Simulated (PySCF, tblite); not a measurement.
**Complex of methanimine and 2 × hydrogen fluoride**

A gas-phase complex of methanimine and 2 × hydrogen fluoride; neutral, singlet. The structure comes from a short search (6 tight-binding starts) and was relaxed by PBE0-D3(BJ)/def2-SVPD; another way of binding may lie lower. Frequencies by PBE0-D3(BJ)/def2-SVPD show no clear imaginary mode.

Parts: 1 = methanimine (C=N), atoms 1–5; 2 = hydrogen fluoride (F), atoms 6–7; 3 = hydrogen fluoride (F), atoms 8–9.

Coordinates in Å:
```
C1     -0.432    0.073   -0.366
N2      0.146   -0.348    0.680
H3     -0.447   -0.496   -1.305
H4     -0.938    1.047   -0.328
H5      0.598   -1.257    0.588
F6      0.018    1.135    2.653
H7      0.121    0.468    1.898
F8     -1.370    2.685    1.262
H9     -0.865    2.201    1.903
```

Contacts between parts, classed by geometry: H7···N2 1.466 Å (hydrogen bond, 171°); H9···F6 1.575 Å (hydrogen bond, 165°); H4···F8 2.323 Å (C–H hydrogen bond, 137°).

Deforming the relaxed parts to their shape here costs 5.3 kcal/mol, which the interaction energies leave out.

Interaction energies are complex less parts, with the parts frozen as they stand in it; counterpoise-corrected, in kcal/mol (PySCF).

Question: How strongly do the parts interact, level by level?

Answer: 
```
                  level  interaction  superposition error removed
wB97M-D3(BJ)/def2-TZVPD       -28.45                        -0.25
 PBE0-D3(BJ)/def2-TZVPD       -31.19                        -0.24
```

Question: What holds them together? Decompose the wB97M-D3(BJ)/def2-TZVPD energy: frozen parts, their antisymmetrised product, then relaxation.

Answer: electrostatic -46.9, Pauli repulsion +59.7, orbital relaxation -39.3, dispersion correction -2.1 kcal/mol, which sum to the value before the counterpoise correction; the Pauli term holds the exchange-correlation of the frozen density too. Of the attraction, 53 % is electrostatic, 44 % is orbital relaxation, 2 % is dispersion correction.

Question: Are the pair energies additive?

Answer: The pairs sum to -22.33 kcal/mol (1–2 -14.9, 1–3 -3.5, 2–3 -3.9); the rest of -6.12 is a many-body strengthening.

The parts were also relaxed and run alone, at the levels used for the complex: vibrations by PBE0-D3(BJ)/def2-SVPD; shieldings by PBE0/pcSseg-2.

Question: How do these values change when the complex forms?

Answer: 
```tsv
property	alone	in the complex	change
F6–H7 bond (Å)	0.920	1.013	+0.093
stretch carried by H7 (cm⁻¹, harmonic)	4151	2363	-1788
its infrared intensity (km/mol)	127	2679	
shielding of H7 (ppm)	29.19	16.07	-13.11
shielding of N2 (ppm)	-129.1	-64.8	+64.3
shielding of H9 (ppm)	29.19	22.66	-6.53
shielding of F6 (ppm)	410.9	356.0	-54.9
```

Density functionals tend to overstate the lengthening and the red shift of so strongly bound an X–H bond.

Question: What are the binding energy from relaxed parts (wB97M-D3(BJ)/def2-TZVPD), and ΔH and ΔG of association at 298.15 K and 1 atm?

Answer: -23.19 kcal/mol, -18.53 with zero-point energy; ΔH -20.5 and ΔG -2.9 kcal/mol, from harmonic vibrations by PBE0-D3(BJ)/def2-SVPD with low modes damped.

Timing: 5 timed runs behind this (inputs of 9 atoms) needed 5.8 s to 7 min of wall time each (median 26 s), on one thread of Arm Neoverse V1. Of these: PBE0/pcSseg-2 NMR shielding in PySCF, 26 s. The hosts were shared with other jobs, which can slow a run.
